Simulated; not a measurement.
Compare A (`CN(C)C#CO`) with its isomer B (`CC(=N)C(C)=O`).

Isolated molecules relaxed with PBE0-D4/def2-TZVP; ΔE leaves out vibrations. CBS: MP2 limit from def2 TZ/QZ plus the TZ coupled-cluster correction, frozen cores. Functionals use def2-TZVPP. B3LYP here is the variant with VWN-RPA as its local correlation; programs differ in this. Each species was taken in one conformer, which may not be the lowest.

Task: Which is lower in electronic energy at CCSD(T)/CBS, and by how much? (Estimate.)

Result: Computed: B, by 61.3 kcal/mol.

Task: Give E(B) − E(A) in kcal/mol with B2PLYP, HF/def2-TZVPP, B3LYP, PBE0-D4, B3LYP-D4, ωB97M-V, MP2/def2-TZVPP. (Best estimate.)

Result: The calculation gave: B2PLYP -60.0, HF/def2-TZVPP -62.2, B3LYP -59.0, PBE0-D4 -59.2, B3LYP-D4 -59.9, ωB97M-V -61.0, MP2/def2-TZVPP -59.7. None reverses the order clearly.

Largest T1 diagnostic: 0.013.

The D4 term adds −0.9 kcal/mol with B3LYP and −0.4 kcal/mol with PBE0; it sums over pairs of atoms, weighted by their polarisabilities, and B3LYP, whose exchange is more repulsive, gets the larger term.

Wall times of runs on species here (13 atoms): PBE0-D4/def2-TZVPP single point (2 runs), 3.4 to 3.5 s each; CCSD(T)/def2-TZVPP single point (2 runs), 3.1 to 6.2 min each. They ran on 4 threads of Arm Neoverse V1 or Intel Xeon Platinum 8488C. The hosts were shared, and the program was a development build.
